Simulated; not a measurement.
## Ligand exchange: SiH2(SiH3)Cl + C4H11N → SiH2(NH2)(SiH3) + C4H9Cl

Gas-phase species: SiH2(SiH3)Cl, singlet; C4H11N (butylamine) `CCCCN`, singlet; SiH2(NH2)(SiH3), singlet; C4H9Cl (1-chlorobutane) `CCCCCl`, singlet. The partners trade Cl for NH2: Si–Cl and C–NH2 bonds give way to Si–NH2 and C–Cl.

Shapes, held fixed at every level: PBE0-D4/def2-TZVP. Flexible molecules stand in one conformer, not always the lowest. Programs: an electronic-structure code. Electronic energies: no zero-point or thermal term.

```tsv
level	kind	ΔE (kJ/mol)	less CCSD(T)/CBS estimate
HF/def2-TZVPP	Hartree–Fock	+33.7	+1.9
PBE-D4/def2-TZVPP	GGA	+33.1	+1.3
r2SCAN-D4/def2-TZVPP	meta-GGA	+32.3	+0.5
B3LYP-D4/def2-TZVPP	global hybrid	+31.1	-0.7
PBE0-D4/def2-TZVPP	global hybrid	+34.9	+3.1
B2PLYP/def2-TZVPP	double hybrid	+30.3	-1.5
MP2/def2-TZVPP	perturbation theory	+32.1	+0.3
CCSD(T)/CBS estimate	coupled cluster or CI	+31.8	0.0
```

The highest level, CCSD(T)/CBS estimate, gives ΔE = +31.8 kJ/mol; the levels span +30.3 to +34.9. The column of differences is taken from that level and isn't an error. No measured value is set beside it here. The CBS estimate extrapolates MP2 from def2-TZVPP and def2-QZVPP and adds CCSD(T) − MP2 in the triple-zeta set, cores frozen.

Cost: 30 timed runs behind this (inputs of 8 to 16 atoms) needed 1.6 s to 2.9 min of wall time each (median 5 s), on 2 to 4 threads of Intel Xeon 6975P-C (where recorded), plus one NVIDIA H100 GPU for 2 of the runs. Some hosts and some GPUs were shared with other jobs. The program was a development build.
